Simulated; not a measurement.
Input (PBE0/def2-SVP):

Input:
```yaml
crystal:
  periodic: [false, false, false]
  atoms:
    - {symbol: Al, position_ang: [-0.00000000, 0.00000000, 0.00000000]}
    - {symbol: Cl, position_ang: [-1.74959185, -1.11322125, -0.16357785]}
    - {symbol: Cl, position_ang: [0.08094024, 1.92977772, -0.77233253]}
    - {symbol: Cl, position_ang: [1.66865161, -0.81655647, 0.93591038]}
basis:
  gaussian:
    orbitals: def2-SVP
hamiltonian:
  xc: {name: PBE0}
total_charge: 1
magnetization: {spin_polarized: true, initial_magnetization: 1}
```

End of the output:

```
integrals: 0.02 GiB planned
632 factors; integrals over basis functions are off by at most 1.1e-3 eV
mean field: 0.43 GiB planned
mean field evaluation 1: about -44128.7422 eV, gradient 1.5e1 eV
mean field evaluation 2: about -44129.0428 eV, gradient 1.3e1 eV
mean field evaluation 4: about -44129.8757 eV, gradient 2.3e-1 eV
mean field evaluation 8: about -44129.9692 eV, gradient 2.3e-1 eV
mean field evaluation 16: about -44129.9696 eV, gradient 2.6e-5 eV
mean field -44129.96961272 eV, -1621.7464708999 hartree, gradient 1.0e-5 eV, S^2 0.754997; 2 other end points of the search recorded, 0 dependent functions left out
reference -44129.96963692 eV, -1621.7464717892 hartree; 32, 31 occupied and 40, 41 virtual orbitals, 632 factors
Total energy: -44129.96963692 eV, -1621.7464717892 hartree
```
